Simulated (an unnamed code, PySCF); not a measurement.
Species: C$_{2}$F$_{2}$N, charge 0, multiplicity 2. It need not be the lowest isomer of its formula. 
Geometry from a B3LYP-D3(BJ)/def2-TZVP (unnamed code) optimisation:
SMILES: [C](F)(F)C#N
```xyz
5

C      0.0052    -0.1703    -0.3333
C     -0.0105     0.1869     0.9993
F      1.1086    -0.1468    -1.0465
F     -1.0874    -0.1815    -1.0631
N     -0.0227     0.4078     2.1414
```
Charge 0, spin multiplicity 2.

Property: atomisation energy (electronic, to ground-state atoms), in kcal/mol. Valence correlation only, unless marked. UHF or UKS for open shells. Spin-orbit coupling is left out. No relativistic terms. The coupled-cluster limit lacks core correlation, which all-electron functionals hold. CBS marks a two-point X^-3 extrapolation of the correlation energy; Hartree-Fock from the larger set. The bracket is a focal-point correction in the basis named.

```json
[
 {"level": "PBE/def2-TZVPD", "program": "unnamed code", "atomisation energy (kcal/mol)": "563.3", "minus last row": "47.2"},
 {"level": "BLYP-D3(BJ)/def2-TZVPD", "program": "unnamed code + dftd3", "atomisation energy (kcal/mol)": "540.4", "minus last row": "24.3"},
 {"level": "BLYP/def2-TZVPD", "program": "unnamed code", "atomisation energy (kcal/mol)": "536.9", "minus last row": "20.8"},
 {"level": "revPBE/def2-TZVPD", "program": "unnamed code", "atomisation energy (kcal/mol)": "533.9", "minus last row": "17.8"},
 {"level": "r2SCAN/def2-TZVPD", "program": "unnamed code", "atomisation energy (kcal/mol)": "528.6", "minus last row": "12.5"},
 {"level": "B97M-V/def2-TZVPD", "program": "unnamed code", "atomisation energy (kcal/mol)": "523.8", "minus last row": "7.7"},
 {"level": "B3LYP-D4/def2-TZVPD", "program": "unnamed code + dftd4", "atomisation energy (kcal/mol)": "524.7", "minus last row": "8.6"},
 {"level": "PBE0/STO-3G", "program": "unnamed code", "atomisation energy (kcal/mol)": "532.0", "minus last row": "15.9"},
 {"level": "PBE0-D3(BJ)/def2-TZVP", "program": "unnamed code + dftd3", "atomisation energy (kcal/mol)": "531.9", "minus last row": "15.8"},
 {"level": "PBE0/def2-TZVPD", "program": "unnamed code", "atomisation energy (kcal/mol)": "530.2", "minus last row": "14.1"},
 {"level": "TPSSh/def2-TZVPD", "program": "PySCF", "atomisation energy (kcal/mol)": "518.3", "minus last row": "2.2"},
 {"level": "HSE06-D3(BJ)/def2-TZVPD", "program": "unnamed code + dftd3", "atomisation energy (kcal/mol)": "532.2", "minus last row": "16.1"},
 {"level": "CAM-B3LYP-D4/def2-TZVPD", "program": "unnamed code + dftd4", "atomisation energy (kcal/mol)": "527.3", "minus last row": "11.2"},
 {"level": "B2GP-PLYP/def2-TZVPD", "program": "unnamed code", "atomisation energy (kcal/mol)": "514.6", "minus last row": "-1.5"},
 {"level": "PBE-QIDH/def2-TZVPD", "program": "unnamed code", "atomisation energy (kcal/mol)": "516.3", "minus last row": "0.2"},
 {"level": "RPA@PBE/cc-pVTZ", "program": "unnamed code", "atomisation energy (kcal/mol)": "462.6", "minus last row": "-53.5"},
 {"level": "RI-MP2/cc-pVTZ", "program": "unnamed code", "atomisation energy (kcal/mol)": "516.9", "minus last row": "0.8"},
 {"level": "CCSD/6-31G*", "program": "unnamed code", "atomisation energy (kcal/mol)": "467.5", "minus last row": "-48.6"},
 {"level": "CCSD/cc-pVDZ", "program": "unnamed code", "atomisation energy (kcal/mol)": "450.7", "minus last row": "-65.4"},
 {"level": "CCSD(T)/cc-pVTZ", "program": "unnamed code", "atomisation energy (kcal/mol)": "498.1", "minus last row": "-18.0"},
 {"level": "RI-MP2/CBS(cc-pVTZ,cc-pVQZ)+[CCSD(T)-MP2]/cc-pVTZ", "program": "unnamed code", "atomisation energy (kcal/mol)": "516.1", "minus last row": "0.0"}
]
```

The UHF reference is spin-contaminated (<S^2> 0.22 over the pure value in the largest basis).
